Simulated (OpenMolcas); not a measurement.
# CH2NO (SMILES [NH]C=O): a first try and a second

Aim: energy and gradient of CH2NO at UHF/Sadlej_pVTZ (Cholesky decomposition).

The results are computed with OpenMolcas 26.06.

## (1) The molecule

CH2NO has 5 atoms, charge 0, and is taken as a doublet. As SMILES, `[NH]C=O`. The shape is that of a GFN2-xTB optimisation. This is one conformer, not always the lowest.

Bond lengths: N1–C2 1.289 Å, C2–O3 1.238 Å, N1–H4 1.014 Å, C2–H5 1.091 Å. Angles: N1–C2–O3 116.9°, N1–C2–H5 118.8°, O3–C2–H5 124.3°, C2–N1–H4 117.7°.

## (2) The input as first written

Input file calc.input:

```
* CH2NO Hartree-Fock

&GATEWAY
 XBAS
 N.Sadlej_pVTZ
 C.Sadlej_pVTZ
 O.Sadlej_pVTZ
 H.Sadlej_pVTZ
 End of Basis
 ZMAT
 N1
 C2 1 1.289179
 O3 2 1.237817 1 116.94554
 H4 1 1.014095 2 117.74255 3 -0.017
 H5 2 1.091219 3 124.25362 1 179.97852
 End of ZMAT

&SEWARD

&SCF
 UHF
 Spin = 2
 Iterations = 84
 Core
 NoDIIS
 NoDamp
 PrOrbitals = 1 1

&ALASKA
```

Run with:

```
$ export MOLCAS_MEM=1860
$ pymolcas calc.input > calc.log
```

Standard output:

```text
--- Start Module: gateway ---

                                              &GATEWAY

                       available to each process: 1.9 GB of memory, 1 thread

++    Symmetry information:
      ---------------------

                    Character Table for C1

                             E
                    a        1  x, y, xy, Rz, z, xz, Ry, yz, Rx, I
--

++    Basis set information:
      ----------------------

      Basis set label: N.SADLEJ_PVTZ.....

      Electronic valence basis set:
      ------------------
      Associated Effective Charge   7.000000 au
      Associated Actual Charge      7.000000 au
      Nuclear Model: Point charge

      Shell  nPrim  nBasis  Cartesian Spherical Contaminant
         s      10       5        X
         p       6       3        X
         d       4       2                 X

      Basis set label: C.SADLEJ_PVTZ.....

      Electronic valence basis set:
      ------------------
      Associated Effective Charge   6.000000 au
      Associated Actual Charge      6.000000 au
      Nuclear Model: Point charge

      Shell  nPrim  nBasis  Cartesian Spherical Contaminant
         s      10       5        X
         p       6       3        X
         d       4       2                 X

      Basis set label: O.SADLEJ_PVTZ.....

[... 130 lines left out ...]
      Nuclear repulsion energy =   65.54212363
[... 35 lines left out ...]
++ Convergence information
                               UHF SCF        iterations: Energy and convergence statistics
[... 9 lines left out ...]
       No convergence after  83 Iterations
[... 4 lines left out ...]
 *                                             SCF/KS-DFT Program, Final results                                             *
 *                                                       Final Results                                                       *
[... 73 lines left out ...]
      Title: Natural orbitals
[... 31 lines left out ...]
          Orbital           71        72        73        74        75        76        77        78        79        80
          Energy            0.3089    2.9027    1.4700    1.0848    1.0575    2.7234    4.5144    0.5855    0.2148    4.2404
          Occ. No.          0.0000    0.0000    0.0000    0.0000    0.0000    0.0000    0.0000    0.0000    0.0000    0.0000

          Orbital           81        82        83        84        85        86        87        88        89        90
          Energy            1.5106    1.5151   39.4090    1.6395    0.9048    1.4983    2.9410    1.1900    1.7424    1.6225
          Occ. No.          0.0000    0.0000    0.0000    0.0000    0.0000    0.0000    0.0000    0.0000    0.0000    0.0000

--

++    Molecular properties:
      ---------------------

      Charge (e):
                      =   -0.0000
      Dipole Moment (debye):
      Origin of the operator (angstrom)=    0.3997   -0.0000    1.0546
                   X= -3.9328E+01               Y=  5.3414E-04               Z= -7.2955E+01           Total=  8.2880E+01
      Quadrupole Moment (debye*angstrom):
      Origin of the operator (angstrom)=    0.3997   -0.0000    1.0546
                  XX= -1.2223E+01              XY=  2.7966E-03              XZ= -2.1534E+01              YY= -1.6395E+01
                  YZ= -2.5689E-03              ZZ= -2.1101E+01
      In traceless form (debye*angstrom)
                  XX=  6.5254E+00              XY=  4.1949E-03              XZ= -3.2300E+01              YY=  2.6695E-01
                  YZ= -3.8533E-03              ZZ= -6.7924E+00
--

--- Stop Module: scf /rc=_RC_NOT_CONVERGED_ ---
--- Module scf spent 23 seconds ---

.#######################.
.# Convergence problem #.
.#######################.

    Timing: Wall=25.89 User=19.94 System=5.90
```

It took 26 s on 1 thread of Arm Neoverse V2, shared host; peak memory 0.49 GiB.

## (3) Reading the log

No converged result was reached.

The fault: the convergence aids are set badly. 

## (4) Try two

Edit calc.input of step 2 so:

```diff
@@ -1,3 +1 @@
-* CH2NO Hartree-Fock
-
 &GATEWAY
@@ -18,2 +16,3 @@
 &SEWARD
+ Low
 
@@ -21,8 +20,6 @@
  UHF
- Spin = 2
- Iterations = 84
+ Spin=2
+ Iterations=93
  Core
- NoDIIS
- NoDamp
- PrOrbitals = 1 1
+ PrOrbitals=1 1
```

Run with:

```
$ export MOLCAS_MEM=300
$ pymolcas calc.input > calc.log
```

Standard output:

```text
--- Start Module: gateway ---
[...]
--- Stop Module: gateway /rc=_RC_ALL_IS_WELL_ ---
[...]
      Basis functions           90
[...]
       Convergence after  28 Iterations
[...]
::    Total SCF energy                               -168.3386482195
[...]
      Total spin, S                                     0.5976348902
[...]
      Total electronic charge=   23.000000
      Total            charge=   -0.000000
[...]
      Dipole Moment (debye):
      Origin of the operator (angstrom)=    0.3997   -0.0000    1.0546
                   X= -4.0448E-01               Y=  4.3814E-04               Z= -2.7814E-01           Total=  4.9088E-01
      Quadrupole Moment (debye*angstrom):
[...]
--- Start Module: alaska ---
[...]
--- Stop Module: alaska /rc=_RC_INVOKED_OTHER_MODULE_ ---
--- Start Module: numerical_gradient ---
[...]
--- Stop Module: numerical_gradient /rc=_RC_ALL_IS_WELL_ ---
[...]
```

It took 99 s on 1 thread of Arm Neoverse V2, shared host; peak memory 0.21 GiB.

## (5) Summary of results

At UHF/Sadlej_pVTZ (Cholesky decomposition):

| quantity | value |
| --- | --- |
| total energy | -168.33865 Eh |
| dipole moment | 0.49 D |
| HOMO energy (highest over α and β) | -12.04 eV |
| LUMO energy (lowest over α and β) | 0.95 eV |
| ⟨S²⟩ | 0.955 |
| largest force on an atom | 4.337 eV/Å |

**Reading.** ⟨S²⟩ is 0.95 where a pure doublet has 0.75: the reference is spin-contaminated. The largest force is 4.34 eV/Å: the shape isn't a stationary point for this species at this level. Mulliken charges run from -0.35 on H5 to +0.96 on C2; they depend strongly on the basis.
